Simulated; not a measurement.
Reading a saddle point

A first-order saddle point of C3H7Cl, singlet, PBE0-D4/def2-TZVP, with one imaginary mode of 1301i cm⁻¹:

```xyz
11
angstrom
Cl -2.0886 0.5167 1.1811
C 0.3135 -0.1636 0.3801
C -0.0487 -1.1885 -0.6057
H 0.4552 -0.4809 1.4076
C 0.5595 1.1724 0.0532
H 1.1306 1.7782 0.7481
H 0.6075 1.4420 -0.9969
H -0.6238 1.2940 0.4239
H -0.5035 -0.7513 -1.4942
H 0.8950 -1.6662 -0.9129
H -0.6969 -1.9528 -0.1842
```

Basis: def2-TZVPP and def2-QZVPP; cores frozen in the correlated methods. Extrapolation: Hartree–Fock as exp(−7.88 √X), correlation as X^−2.97.

Problem. Which contacts change along the imaginary mode, and what lies on either side? (A judgement: the text doesn't fix the answer.)

Solution. The calculation gives: The step is C₃H₇Cl (CC(C)Cl) → C₃H₆ (C=CC) + HCl, with the molecules in contact on both sides. Shortening one way: Cl1–H8; lengthening the same way: Cl1–C2, C5–H8.
```csv
pair,one side (Å),saddle (Å),other side (Å)
Cl1–H8,2.93,1.82,1.30
Cl1–C2,1.80,2.62,3.55
C5–H8,1.09,1.25,2.28
```

Problem. Which side is lower, and how far does the saddle lie above each? (Judge from chemistry; the value comes from the calculation.)

Solution. Computed: The side with Cl1–C2, C5–H8 short is lower by 76.5 kJ/mol; the saddle lies 239.3 kJ/mol above it and 162.8 kJ/mol above the other (CCSD(T) at an estimated basis limit (MP2 extrapolated from triple and quadruple zeta, plus CCSD(T) − MP2 in triple zeta); electronic energies).

No T1 diagnostic of these runs exceeds 0.023.

For scale, one of the runs: CCSD(T)/def2-TZVPP, 233 basis functions, launched by `dft run in.yaml --threads 4 --pin off --events-out ev --progress --plain --max-ram 9574MiB`. Hardware: 4 CPU threads of an Arm Neoverse V2, shared host. Wall time 78 s; peak host memory 4.2 GiB.
